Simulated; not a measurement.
Breaking the O2–H6 bond in CH4O (SMILES CO) (multiplicity 1 held, fragments rigid). Energies count from the point at 0.962 Å.
Geometry at that point (charge 0, multiplicity 1):
```
atom    x (Å)    y (Å)    z (Å)
----  -------  -------  -------
C     -0.6298   0.1547   0.1504
O      0.6788  -0.2477  -0.2292
H     -0.7986   0.0500   1.2280
H     -1.3246  -0.5022  -0.3709
H     -0.8462   1.1881  -0.1429
H      1.3172   0.3169   0.2173
```

R- and RO- levels are restricted; in cc, def2 and unpolarised 6-31G sets they are followed outwards from rest. Active spaces are followed from a long bond inwards. Levels need not reach the same state.

Frozen-core correlation.

The values were computed with an electronic-structure code. Values without a source in brackets are computed.

Problem. What is the computed energy at R = 3.079 Å (FIC-MRCISD+Q on CASSCF(4,3)/cc-pVTZ)?

Solution. 461 kJ/mol

Problem. Estimate the energy at R = 3.079 Å that R-MP2/cc-pVTZ returns for this input.

Solution. 561 kJ/mol

Problem. Give the energy at R = 3.079 Å at the level R-PBE/cc-pVTZ.

Solution. 579 kJ/mol

Doubts at one or more of the structures used: a restricted determinant that unrestricted orbitals would lower (R-PBE/cc-pVTZ, R-MP2/cc-pVTZ); active orbitals that take no part (FIC-MRCISD+Q on CASSCF(4,3)/cc-pVTZ).
